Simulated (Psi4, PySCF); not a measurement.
Interaction energy of HF ··· HF (SMILES F and F). Monomers: optimised at B3LYP-D3(BJ) (def2-TZVP), held rigid. Orientation: a higher rigid-body minimum at GFN2-xTB. R is the distance of the centres of mass, along which the second monomer moves.

Geometry at R = 2.71 Å (first 2 atoms: monomer A):
```
4

F      0.4622     0.0000     0.0000
H     -0.4622     0.0000     0.0000
F      1.8259    -0.3161    -2.3390
H      1.6520    -0.1918    -1.4396
```

Levels of theory: RHF/LANL2DZ = PySCF with restricted Hartree-Fock/LANL2DZ, no counterpoise correction; RKS-M06-2X/6-31G* = restricted M06-2X/6-31G*, spherical d, no counterpoise correction (PySCF 2.14.0); RKS-B3LYP/LANL2DZ = restricted B3LYP/LANL2DZ, no counterpoise correction (PySCF); CCSD(T)/aug-cc-pVDZ = DF-CCSD(T)/aug-cc-pVDZ, frozen core, counterpoise-corrected in Psi4.

Interaction energies in kJ/mol; the last columns give the difference from CCSD(T):

```
R / Å  RHF/LANL2DZ  RKS-M06-2X/6-31G*  RKS-B3LYP/LANL2DZ  CCSD(T)/aug-cc-pVDZ  RHF/LANL2DZ − CCSD(T)/aug-cc-pVDZ  RKS-M06-2X/6-31G* − CCSD(T)/aug-cc-pVDZ  RKS-B3LYP/LANL2DZ − CCSD(T)/aug-cc-pVDZ
-----  -----------  -----------------  -----------------  -------------------  ---------------------------------  ---------------------------------------  ---------------------------------------
2.11         40.73              34.08              24.14                63.47                             -22.74                                   -29.40                                   -39.33
2.31         -7.32             -12.45             -18.63                11.39                             -18.72                                   -23.85                                   -30.03
2.54        -24.86             -28.65             -31.84                -9.74                             -15.11                                   -18.90                                   -22.10
2.71        -27.08             -29.52             -31.85               -14.22                             -12.87                                   -15.30                                   -17.64
2.93        -24.98             -25.69             -27.76               -14.62                             -10.36                                   -11.07                                   -13.13
3.14        -21.38             -21.10             -22.88               -12.95                              -8.43                                    -8.15                                    -9.94
3.44        -16.36             -15.40             -16.73               -10.03                              -6.33                                    -5.37                                    -6.70
3.68        -13.09             -11.63             -12.93                -8.05                              -5.05                                    -3.59                                    -4.88
4.22         -8.10              -5.99              -7.48                -5.02                              -3.09                                    -0.98                                    -2.46
4.91         -4.80              -3.19              -4.29                -2.98                              -1.82                                    -0.21                                    -1.31
5.94         -2.59              -1.69              -2.31                -1.58                              -1.00                                    -0.11                                    -0.73
7.20         -1.40              -0.91              -1.25                -0.84                              -0.56                                    -0.07                                    -0.41
```

RHF/LANL2DZ is furthest from CCSD(T)/aug-cc-pVDZ at 2.11 (-22.74 kJ/mol, below); its mean absolute difference over the points is 8.84 kJ/mol.

RKS-M06-2X/6-31G* is furthest from CCSD(T)/aug-cc-pVDZ at 2.11 (-29.40 kJ/mol, below); its mean absolute difference over the points is 9.75 kJ/mol.

RKS-B3LYP/LANL2DZ is furthest from CCSD(T)/aug-cc-pVDZ at 2.11 (-39.33 kJ/mol, below); its mean absolute difference over the points is 12.39 kJ/mol.
